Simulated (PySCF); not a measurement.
An unknown gives this computed stick spectrum. Theory: PySCF, TDDFT CAM-B3LYP/def2-SVPD, vertical, gas phase, core orbitals frozen in the response. Geometries: PBE0-D3(BJ)/def2-SVP, one conformer each.

```tsv
state	ν̃ (cm⁻¹)	f	main configurations (H = HOMO, L = LUMO)
S1	17290	0.0002	H→L (99%)
S2	40690	0.142	H-1→L (91%)
S3	44590	0.028	H-3→L (50%), H-2→L (28%), H-5→L (11%)
S4	46840	0.016	H→L+1 (84%)
S5	49090	0.049	H-2→L (57%), H-3→L (21%)
S6	50940	0.103	H→L+2 (67%), H→L+5 (16%)
S7	52420	0.053	H→L+3 (45%), H→L+4 (31%), H→L+5 (8%)
S8	53130	0.0064	H→L+4 (39%), H→L+3 (26%)
S9	53820	0.018	H-4→L (55%), H-6→L (12%)
S10	54700	0.021	H→L+5 (45%), H→L+3 (13%), H→L+2 (11%)
```

Question: Which structure fits?
A. `[SiH3]CC[SiH3]`
B. `[H][Si]([H])(CC)CC`
C. `S=c1sccs1`
D. `C=CC=C`
E. `CC(=S)[SiH2][SiH3]`

Answer: E. Its S1, at 2.14 eV, is the lowest among the candidates; the nearest of the others has S1 at 2.96 eV. S1 is HOMO→LUMO (99%). S1 has the pattern of n→π* at C=S. At the same level the other candidates give, for their lowest levels:
- `[SiH3]CC[SiH3]`: 7.31 eV (f 0.000); 8.12 eV (f 0.000); 8.14 eV (f 0.137); 8.40 eV (f 0.346); 8.52 eV (f 0.011); T1 7.00 eV; HOMO -9.35, LUMO 0.93 eV
- `C=CC=C`: 5.93 eV (f 0.715); 6.84 eV (f 0.000); 7.06 eV (f 0.000); 7.29 eV (f 0.062); 7.36 eV (f 0.000); T1 3.17 eV; HOMO -8.06, LUMO 0.19 eV
- `S=c1sccs1`: 2.96 eV (f 0.000); 3.89 eV (f 0.183); 4.66 eV (f 0.001); 4.99 eV (f 0.025); 5.40 eV (f 0.006); T1 2.39 eV; HOMO -7.59, LUMO -1.05 eV
- `[H][Si]([H])(CC)CC`: 7.72 eV (f 0.009); 7.92 eV (f 0.011); 8.26 eV (f 0.002); 8.31 eV (f 0.002); 8.58 eV (f 0.046); T1 7.53 eV; HOMO -9.44, LUMO 1.31 eV

The values belong to the conformer `[CH3:1][C:2](=[S:3])[SiH2:4][SiH3:5]`: C1–C2–Si4–Si5 -105°.
Triplets come from the Tamm–Dancoff approximation.

Time and hardware: 5 timed runs behind this (TDDFT CAM-B3LYP/def2-SVPD; inputs of 8 to 17 atoms) needed 14 to 57 s of wall time each (median 55 s), on one thread of Arm Neoverse V1 or Arm Neoverse V2 (where recorded). Some hosts were shared, so the times are rough.
